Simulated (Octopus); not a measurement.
# H2S (hydrogen sulfide), step by step, part 3 of 4

Octopus 16.4. Earlier steps stand in the parts before.

## 4. The doublet cation: energy and gradient at UPBE (scalar, in the pseudopotentials, hscv_lda potentials, box margin 4.5 angstrom, extra states 0, grid spacing 0.132 angstrom, mix field default) (run 8)

geometry.xyz

```xyz
3

S      0.495500    -0.280600     0.243900
H      0.097900     0.997700     0.162400
H     -0.593400    -0.717100    -0.406300
```

Started as:

```console
OMP_NUM_THREADS=1 octopus > gs.log
```

What it wrote:

```text
Version                : 16.4
************************** Calculation Mode **************************
Input: [CalculationMode = gs]
Input: [SpinComponents = polarized]
******************************* Space ********************************
Octopus will run in 3 dimension(s).
Octopus will treat the system as periodic in 0 dimension(s).
Input: [AllElectronType = no]
Input: [PseudopotentialSet = hscv_lda]
Reading Coordinates from geometry.xyz
****************************** Species *******************************
** Warning:
**   Eigenstate for l =  1 is not normalized
**   (abs(1 - norm) =     0.000011)
** Warning:
**   Eigenstate for l =  2 is not normalized
**   (abs(1 - norm) =     0.028602)
  Species 'S'
    type             : pseudopotential
    file format      : QSO
    valence charge   : 6.0
    atomic number    :  16
    form on file     : semilocal
    orbital origin   : from file
    lmax             : 2
    llocal           : 2
    projectors per l : 1
    total projectors : 2
    application form : kleinman-bylander
    orbitals         :  2
    bound orbitals   :  2
** Warning:
**   Eigenstate for l =  0 is not normalized
**   (abs(1 - norm) =     0.028018)
  Species 'H'
    type             : pseudopotential
    file format      : QSO
    valence charge   : 1.0
    atomic number    :   1
    form on file     : semilocal
    orbital origin   : from file
    lmax             : 0
    llocal           : 0
    projectors per l : 1
    total projectors : 0
    application form : local
    orbitals         :  1
    bound orbitals   :  1
***************************** Symmetries *****************************
Symmetry elements : (sigma)
Symmetry group    : Cs
Input: [CurvMethod = curv_affine]
Input: [DerivativesStencil = stencil_star]
Input: [SmearingFunction = semiconducting]
Input: [SymmetrizeDensity = no]
******************************* States *******************************
Total electronic charge  =        7.000
Number of states         =        4
States block-size        =        4
************************** Parallelization ***************************
Info: Octopus will run in *serial*
******************************** Grid ********************************
Simulation Box:
  Type = minimum
  Radius  [A] =   4.500
Main mesh:
  Spacing [A] = ( 0.132, 0.132, 0.132)    volume/point [A^3] =      0.00230
  # inner mesh =     232584
  # total mesh =     301886
  Grid Cutoff [eV] =  2158.115969    Grid Cutoff [Ry] =   158.618612
Input: [StatesPack = yes]
** Warning:
**   The XCFunctional that you selected does not match the one used
**   to generate the pseudopotentials.
Input: [StatesOrthogonalization = cholesky_serial]
**************************** Theory Level ****************************
Input: [TheoryLevel = kohn_sham]
Exchange-correlation:
  Exchange
    Perdew, Burke & Ernzerhof (GGA)
  Correlation
    Perdew, Burke & Ernzerhof (GGA)
****************************** Hartree *******************************
Input: [DressedOrbitals = no]
The chosen Poisson solver is 'interpolating scaling functions'
Input: [FilterPotentials = filter_TS]
Info: Pseudopotential for S
  Radii for localized parts:
    local part     =  1.1 A
    non-local part =  1.2 A
    orbitals       =  4.6 A
Info: Pseudopotential for H
  Radii for localized parts:
    local part     =  1.0 A
    non-local part =  0.0 A
    orbitals       =  1.9 A
Input: [RelativisticCorrection = non_relativistic]
Input: [DFTULevel = dft_u_none]
Input: [MagneticConstrain = 0]
****************** Approximate memory requirements *******************
Mesh
  global  :       2.3 MiB
  local   :       9.2 MiB
  total   :      11.5 MiB
States
  real    :      18.4 MiB (par_kpoints + par_states + par_domains)
  complex :      36.9 MiB (par_kpoints + par_states + par_domains)
Info: Generating external potential
      done.
Input: [InteractionTiming = timing_exact]
Info: Octopus initialization completed.
Info: Starting calculation mode.
Info: Allocating ground state wave-functions
      Block       1 contains       4 states:       1 -       4
Info: Ground-state allocation done.
Info: Could not find 'restart/gs' directory for restart.
Info: No restart information will be read.
** Warning:
**   Unable to read wavefunctions.
**   Starting from scratch!
**************************** Eigensolver *****************************
Input: [Eigensolver = cg]
Input: [Preconditioner = pre_filter]
Input: [PreconditionerFilterFactor = 0.5000]
Input: [SubspaceDiagonalization = standard]
Input: [MixField = potential] (what to mix during SCF cycles)
Input: [MixingScheme = broyden]
Info: Mixing uses    4 steps and restarts after   20 steps.
Input: [LCAOStart = lcao_states]
Input: [LCAOScaleFactor = 1.000]
Input: [LCAOMaximumOrbitalRadius = 10.58 A]
Input: [GuessMagnetDensity = ferromagnetic]
Info: Unnormalized total charge =      7.707191
Info: Renormalized total charge =      7.000000
Total Magnetic Moment:
 mz =   3.459938
Local Magnetic Moments (sphere radius [A] =   0.671):
 Ion                    mz
   1         S       0.105883
   2         H       0.470122
   3         H       0.467955
Info: Setting up Hamiltonian.
Info: Performing initial LCAO calculation with      4 orbitals.
Info: Getting Hamiltonian matrix elements.
Eigenvalues [eV]
 #st  Spin   Eigenvalue      Occupation
   1   up   -37.557629       1.000000
   1   dn   -36.051891       1.000000
   2   up   -12.177435       1.000000
   2   dn    -0.898100       1.000000
   3   up   -10.269230       1.000000
   3   dn    17.785236       1.000000
   4   up    -1.411922       1.000000
   4   dn    19.743475       0.000000
Info: Ground-state restart information will be written to 'restart/gs'.
Info: SCF using real wavefunctions.
Info: Starting SCF iteration.
*********************** SCF CYCLE ITER #    1 ************************
 etot  = -3.06499354E+02 abs_ev   =  9.39E+01 rel_ev   =  5.38E-01
 ediff =        1.13E+01 abs_dens =  5.20E+00 rel_dens =  7.43E-01
Converged eigenvectors: 0
#  State  Spin  Eigenvalue [eV]  Occupation    Error
      1    up      -38.555353    1.000000   ( 1.5E-01)
      1    dn      -36.786026    1.000000   ( 1.6E-01)
      2    up      -26.671792    1.000000   ( 6.2E-01)
      3    up      -24.894226    1.000000   ( 6.1E-01)
      2    dn      -23.388355    1.000000   ( 6.5E-01)
      3    dn      -19.241706    1.000000   ( 1.2E+00)
      4    up       -4.917873    1.000000   ( 4.8E-01)
      4    dn        5.789782    0.000000   ( 1.3E+00)
                                                    ^
Total Magnetic Moment:
 mz =   1.000000
Local Magnetic Moments (sphere radius [A] =   0.671):
 Ion                    mz
   1         S      -0.038478
   2         H       0.150172
   3         H       0.187197
*********************** SCF CYCLE ITER #    2 ************************
 etot  = -3.43018168E+02 abs_ev   =  7.82E-01 rel_ev   =  4.46E-03
 ediff =        1.34E+00 abs_dens =  2.91E+00 rel_dens =  4.16E-01
Converged eigenvectors: 0
#  State  Spin  Eigenvalue [eV]  Occupation    Error
      1    dn      -36.268209    1.000000   ( 4.8E-02)
      1    up      -34.867452    1.000000   ( 9.7E-02)
      2    dn      -25.868603    1.000000   ( 2.2E-01)
      3    dn      -24.881357    1.000000   ( 9.1E-02)
      2    up      -23.259935    1.000000   ( 4.6E-01)
      3    up      -22.614534    1.000000   ( 3.9E-01)
      4    dn       -7.477100    1.000000   ( 4.4E-01)
      4    up       -5.793163    0.000000   ( 1.1E-01)
                                                                 ^
Total Magnetic Moment:
 mz =  -1.000000
Local Magnetic Moments (sphere radius [A] =   0.671):
 Ion                    mz
   1         S      -0.161128
   2         H      -0.088249
   3         H      -0.124084
[eigenvalue tables of the cycles between left out]
*********************** SCF CYCLE ITER #    3 ************************
 etot  = -3.27006186E+02 abs_ev   =  1.22E+01 rel_ev   =  7.49E-02
 ediff =        5.88E-01 abs_dens =  1.11E+00 rel_dens =  1.59E-01
*********************** SCF CYCLE ITER #    4 ************************
 etot  = -2.67344763E+02 abs_ev   =  3.11E+01 rel_ev   =  2.36E-01
 ediff =        2.19E+00 abs_dens =  1.54E+00 rel_dens =  2.19E-01
*********************** SCF CYCLE ITER #    5 ************************
 etot  = -2.67230049E+02 abs_ev   =  3.74E+00 rel_ev   =  2.76E-02
 ediff =        4.22E-03 abs_dens =  4.49E-01 rel_dens =  6.41E-02
*********************** SCF CYCLE ITER #    6 ************************
 etot  = -2.97758304E+02 abs_ev   =  1.23E+01 rel_ev   =  8.29E-02
 ediff =        1.12E+00 abs_dens =  1.46E+00 rel_dens =  2.09E-01
*********************** SCF CYCLE ITER #    7 ************************
 etot  = -3.04651981E+02 abs_ev   =  4.17E+00 rel_ev   =  2.74E-02
 ediff =        2.53E-01 abs_dens =  2.08E-01 rel_dens =  2.97E-02
*********************** SCF CYCLE ITER #    8 ************************
 etot  = -3.04698584E+02 abs_ev   =  5.64E-01 rel_ev   =  3.72E-03
 ediff =        1.71E-03 abs_dens =  5.95E-02 rel_dens =  8.50E-03
*********************** SCF CYCLE ITER #    9 ************************
 etot  = -3.04294358E+02 abs_ev   =  6.76E-01 rel_ev   =  4.48E-03
 ediff =        1.49E-02 abs_dens =  5.55E-02 rel_dens =  7.92E-03
*********************** SCF CYCLE ITER #   10 ************************
 etot  = -3.03793974E+02 abs_ev   =  5.06E-01 rel_ev   =  3.37E-03
 ediff =        1.84E-02 abs_dens =  3.80E-02 rel_dens =  5.43E-03
*********************** SCF CYCLE ITER #   11 ************************
 etot  = -3.02041821E+02 abs_ev   =  1.35E+00 rel_ev   =  9.07E-03
 ediff =        6.44E-02 abs_dens =  4.02E-02 rel_dens =  5.74E-03
*********************** SCF CYCLE ITER #   12 ************************
 etot  = -3.01522509E+02 abs_ev   =  2.29E-01 rel_ev   =  1.54E-03
 ediff =        1.91E-02 abs_dens =  1.77E-02 rel_dens =  2.53E-03
*********************** SCF CYCLE ITER #   13 ************************
 etot  = -3.01297570E+02 abs_ev   =  9.76E-02 rel_ev   =  6.57E-04
 ediff =        8.27E-03 abs_dens =  7.07E-03 rel_dens =  1.01E-03
*********************** SCF CYCLE ITER #   14 ************************
 etot  = -3.01316679E+02 abs_ev   =  2.53E-02 rel_ev   =  1.70E-04
 ediff =        7.02E-04 abs_dens =  1.91E-03 rel_dens =  2.73E-04
*********************** SCF CYCLE ITER #   15 ************************
 etot  = -3.01341185E+02 abs_ev   =  1.43E-02 rel_ev   =  9.59E-05
 ediff =        9.01E-04 abs_dens =  1.09E-03 rel_dens =  1.55E-04
*********************** SCF CYCLE ITER #   16 ************************
 etot  = -3.01351259E+02 abs_ev   =  5.06E-03 rel_ev   =  3.40E-05
 ediff =        3.70E-04 abs_dens =  4.45E-04 rel_dens =  6.36E-05
*********************** SCF CYCLE ITER #   17 ************************
 etot  = -3.01347247E+02 abs_ev   =  4.55E-03 rel_ev   =  3.06E-05
 ediff =        1.47E-04 abs_dens =  3.23E-04 rel_dens =  4.62E-05
*********************** SCF CYCLE ITER #   18 ************************
 etot  = -3.01344446E+02 abs_ev   =  2.28E-03 rel_ev   =  1.53E-05
 ediff =        1.03E-04 abs_dens =  1.11E-04 rel_dens =  1.59E-05
*********************** SCF CYCLE ITER #   19 ************************
 etot  = -3.01343023E+02 abs_ev   =  1.17E-03 rel_ev   =  7.84E-06
 ediff =        5.23E-05 abs_dens =  5.41E-05 rel_dens =  7.73E-06
*********************** SCF CYCLE ITER #   20 ************************
 etot  = -3.01341880E+02 abs_ev   =  8.68E-04 rel_ev   =  5.84E-06
 ediff =        4.20E-05 abs_dens =  4.44E-05 rel_dens =  6.34E-06
*********************** SCF CYCLE ITER #   21 ************************
 etot  = -3.01341800E+02 abs_ev   =  4.38E-05 rel_ev   =  2.95E-07
 ediff =        2.95E-06 abs_dens =  1.32E-05 rel_dens =  1.89E-06
*********************** SCF CYCLE ITER #   22 ************************
 etot  = -3.01341799E+02 abs_ev   =  1.83E-05 rel_ev   =  1.23E-07
 ediff =        2.85E-08 abs_dens =  4.51E-06 rel_dens =  6.44E-07
Converged eigenvectors: 0
#  State  Spin  Eigenvalue [eV]  Occupation    Error
      1    dn      -28.532128    1.000000   ( 2.0E-06)
      1    up      -27.542178    1.000000   ( 7.3E-07)
      2    dn      -19.983123    1.000000   ( 2.2E-06)
      2    up      -19.755811    1.000000   ( 2.4E-06)
      3    dn      -18.195434    1.000000   ( 2.6E-06)
      3    up      -17.824876    1.000000   ( 2.6E-06)
      4    dn      -16.869604    1.000000   ( 8.2E-07)
      4    up      -14.300154    0.000000   ( 2.3E-07)
                                                         ^
Total Magnetic Moment:
 mz =  -1.000000
Local Magnetic Moments (sphere radius [A] =   0.671):
 Ion                    mz
   1         S      -0.207670
   2         H       0.005365
   3         H       0.005617
*********************** SCF CYCLE ITER #   23 ************************
 etot  = -3.01341829E+02 abs_ev   =  3.65E-05 rel_ev   =  2.46E-07
 ediff =        1.12E-06 abs_dens =  3.73E-06 rel_dens =  5.33E-07
Converged eigenvectors: 0
#  State  Spin  Eigenvalue [eV]  Occupation    Error
      1    dn      -28.532135    1.000000   ( 1.7E-06)
      1    up      -27.542184    1.000000   ( 6.5E-07)
      2    dn      -19.983128    1.000000   ( 1.6E-06)
      2    up      -19.755814    1.000000   ( 1.8E-06)
      3    dn      -18.195434    1.000000   ( 2.0E-06)
      3    up      -17.824878    1.000000   ( 2.1E-06)
      4    dn      -16.869619    1.000000   ( 7.0E-07)
      4    up      -14.300170    0.000000   ( 2.6E-07)
                                                         ^
Total Magnetic Moment:
 mz =  -1.000000
Local Magnetic Moments (sphere radius [A] =   0.671):
 Ion                    mz
   1         S      -0.207670
   2         H       0.005365
   3         H       0.005617
Info: SCF converged in   23 iterations
** Warning:
**   Some of the states are not fully converged!
Info: Number of matrix-vector products:       2622
Octopus emitted 6 warnings.
```

It took 31 s on 1 thread of Arm Neoverse V2, shared host; peak memory 0.23 GiB.

Runs 9 to 19 aren't shown in full; the table further down has their settings and results.

[end of part 3 of 4]
